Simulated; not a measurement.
input.yaml

```yaml
crystal:
  lattice:
    - [3.4584355218, 0.0, 0.0]
    - [-1.729217761, 2.9950930192, 0.0]
    - [0.0, 0.0, 11.2952504143]
  atoms:
    - { symbol: Cm, position: [0.0, 0.0, 0.0], spin: 7.0 }
    - { symbol: Cm, position: [0.0, 0.0, 0.5], spin: 7.0 }
    - { symbol: Cm, position: [0.3333333333, 0.6666666667, 0.25], spin: 7.0 }
    - { symbol: Cm, position: [0.6666666667, 0.3333333333, 0.75], spin: 7.0 }
hamiltonian:
  xc: lda
  pseudopotentials:
    kind: paw
    paw:
      Cm: "pseudopotentials/Cm.paw"
basis:
  ecutwfc: 420
  fft_grid_basis: typed
kpoints:
  mp_grid: { grid: [11, 11, 3], shift: [0, 0, 0] }
magnetization:
  spin_polarized: true
scf:
  occupations: { method: fermi_dirac, width: 0.05 }
relax:
  max_steps: 60
  f_tol: 0.01
  cell: { fix: [volume] }
```

Terminal output

```
Warning: the record states the generating functional pbe (its physics header spells it `PBE`), which answers neither for hamiltonian.xc's functional nor for the lda family's — results may be inconsistent (PPs are generated against a specific XC)
Engine: dft, x86_64-unknown-linux-gnu
Pseudopotentials: kind: paw
Pseudopotential: Cm, paw, valence charge 18, recommended cutoff 420 eV (normal) 
Functional definition: SPW92
  exchange = slater_x
  correlation = pw_c
Crystal: 4 atoms, lattice volume = 117.000 Å³
Basis set: ecut = 420 eV, 2299 PW (Γ)
Bands: 60, of which v1, the nominal top of the filled ones, is band 36 counted from 1 (35 counted from 0)
Symmetry: 24 space group operations
Space group: P63/mmc (ITA 194), of the structure as read, at distance tolerance 4.9e-5 Å
Magnetic group: BNS 194.263 (UNI 1493), of the structure as read, at distance tolerance 4.9e-5 Å
k-points: 32 of 363
Non-local potential: Cm, projectors of the file, l = 0: 3, l = 1: 2, l = 2: 2, l = 3: 3
PAW form: soft (Blöchl's): semilocal exchange-correlation on the pseudo side does not see the compensation charge
PAW frozen core: Cm, regenerated for the run's functional, and the local potential with it (the file was generated under x = pbe(κ = 0.804, μ = 0.2195149727645171), c = pbe(β = 0.06672455060314922))
PAW one-centre angular grid: Cm, 590 points (default); XC on 64 Gauss nodes
Initial density: superposition of atomic densities (chi_scale 0.1, normalization cell)
Starting moments: Σ|m| = 28 μB on 4 of 4 sites
Initial wavefunctions: pseudopotential atomic-orbital guess
Functional: x = slater, c = lda
iter 1 solved again at ethr=9.41e-4 eV; its pass at ethr=3.10e-3 eV (dr2=6.78e-1 eV) is discarded
SCF iter   1: F=—  HF=-63126.522006 eV  |F-HF|=—  |Δ(HF+E_count)|=         —  Δρ=2.26e-2 (↑2.26e-2 ↓6.15e-3)  dr2=6.82e-1  dr2_m=1.53e-1  M=27.672 μB ∫|m|=27.672 μB  β_m=0.30  ethr=9.41e-4  ⟨swp⟩=1.2  Hψ=15716  notcnv=0
Mixer restart at iter 1: flushing history
spin=Collinear: Kerker preconditioning applied to the charge; magnetization (m = ρ↑ − ρ↓) channel mixes plain (no charge-response kernel on spin).
SCF iter   2: F=—  HF=-63126.369725 eV  |F-HF|=—  |Δ(HF+E_count)|=   1.52e-1  Δρ=1.40e-2 (↑1.40e-2 ↓4.36e-3)  dr2=3.10e-1  dr2_m=5.43e-2  M=27.713 μB ∫|m|=27.713 μB  β_m=0.56  ethr=9.41e-4  ⟨swp⟩=2.0  Hψ=5214  notcnv=0
SCF iter   3: F=—  HF=-63126.211072 eV  |F-HF|=—  |Δ(HF+E_count)|=   1.59e-1  Δρ=1.56e-3 (↑1.56e-3 ↓1.40e-3)  dr2=1.21e-2  dr2_m=3.41e-4  M=27.740 μB ∫|m|=27.740 μB  β_m=0.66  ethr=4.31e-4  ⟨swp⟩=2.5  Hψ=7068  notcnv=0  defer=27
SCF iter   4: F=—  HF=-63126.220359 eV  |F-HF|=—  |Δ(HF+E_count)|=   9.29e-3  Δρ=1.48e-3 (↑1.17e-3 ↓1.48e-3)  dr2=4.88e-3  dr2_m=1.29e-4  M=27.692 μB ∫|m|=27.692 μB  β_m=0.83  ethr=1.68e-5  ⟨swp⟩=2.4  Hψ=7162  notcnv=0  defer=111
...
WARN: an SCF from antiferromagnetic starting moments (-7.00, -7.00, 7.00, 7.00 Bohr magnetons, atom by atom) was not made, by what the run has read of turns of its moments that order reads lower: the deck asks for what bars it, or types moments that do (magnetization.spin_polarized, in the input reference, names some of the keys), or the run goes by scf.lower_state_search: light, the default, which as a rule tries one only behind a close that has lost an order of both signs, or on which an open d or half-filled 4f shell of a PAW file has lost a moment that was set nearer to Hund's than to what is left; or, under a Hubbard U, one that names an f shell that the input leaves bare beside given moments, or a larger moment for a shell of low spin that is given one. standard, with a start from the atoms, tries one behind each close (in a relaxation, ahead of its steps or at their end). To set out from that order, type those moments (crystal.atoms[].spin; where shells were raised to Hund's moment, beside crystal.symmetry.detect: false) under scf.lower_state_search: light. The bands of the close that named these starting moments, or of the one ahead of a search that led to it (under cold or Methfessel-Paxton smearing those of the Gaussian ahead of it) read a cost of -176.58 meV for the turn to them, carried on from a small turn
SCF converged after 7 iterations
Magnetization: 27.5230 μB (49.7615 up, 22.2385 down)
Absolute magnetization: 27.5230 μB (∫|ρ↑−ρ↓|, with the PAW one-centre terms)
Spin contamination: 0.1585 ħ² per cell (⟨S²⟩ above its minimum at these occupations)
Per-site moments (μB) at R_I (Å): [(6.690528300647064, 1.4235236304773566), (6.690528300647059, 1.4235236304773566), (6.714903035881207, 1.4235236304773566), (6.714903035881207, 1.4235236304773566)]
Free energy (F): -63126.247784 eV
Harris-Foulkes:  -63126.247784 eV  (|F-HF|=2.91e-11)
Internal energy: -63126.174725 eV  (E = F + TS)
E sigma→0 (E₀):  -63126.211255 eV
Entropy (-TS):   -0.073059 eV (-18.265 meV/atom)
Fermi energy:    15.764141 eV
--- Per-component energies (eV) ---
  E_band       = 163.066472
  E_kinetic    = 1435.065249
  E_local      = -6855.851661  (includes V_loc(G=0)·N_el)
  E_nonlocal   = 3153.206308
  E_hartree    = 2565.417593
  E_xc         = -699.433819
  E_vxc        = -768.752835  (∫ρ·V_xc dr)
  E_paw        = -53979.240203  (= ΣΔE_a)
  E_vpaw       = -1931.435682  (= ΣTr[D̂ρ^β])
  E_aug_tail   = 0.000008  (compensation charges beyond the density's cutoff)
  E_ewald      = -8746.736130
  E_core_change = 1.397930  (= ΣΔE_core)
  E_smearing   = -0.073059  (= −TS)
  E_closure    = 0.000000  (closes the sum)
  Σ components = -63126.247784   (vs F -63126.247784, Δ=0.00e0)
--- Forces (eV/Å), atoms counted from 1 ---
  atom   1  Cm     0.00000000     0.00000000     0.00000000
  atom   2  Cm     0.00000000     0.00000000     0.00000000
  atom   3  Cm    -0.00000000     0.00000000     0.00000000
  atom   4  Cm     0.00000000     0.00000000     0.00000000
  max |Σ_I F_I| component: 0.00e0 eV/Å
--- Stress (GPa, compression-positive) ---
       -4.870722      -0.000000       0.000000
       -0.000000      -4.870722       0.000000
        0.000000       0.000000      -4.909965
  P = ⅓ Tr σ = -4.8838 GPa (-48.838 kbar)
--- Relaxed structure (2 steps of the walk, 2 accepted, 1 SCFs on fresh bases) ---
  F+E_penalty+E_count = -63126.24778390 eV   max|allowed force component| = 1.619e-17 eV/Å   (the final SCF, on the basis selected at the relaxed cell)
  cell:  # Å, volume = 117.0000 Å³
    - [3.4659632837438927, 5.786066149410845e-11, 0.0]
    - [-1.7329816419220552, 3.0016122522774134, 0.0]
    - [0.0, 0.0, 11.24623915082222]
  atoms:
    - { symbol: Cm, position: [7.629884872501102e-35, 3.516561693241125e-36, 0.0] }
    - { symbol: Cm, position: [7.511463874241011e-35, -1.1721872330185705e-36, 0.5] }
    - { symbol: Cm, position: [0.3333333333333333, 0.6666666666666669, 0.25] }
    - { symbol: Cm, position: [0.6666666666666667, 0.3333333333333333, 0.75] }
```

With an open f shell the SCF can settle in more than one state.

The run behind this (4 atoms in its input) took 16 s on 4 threads (processor not recorded). The program was a development build.
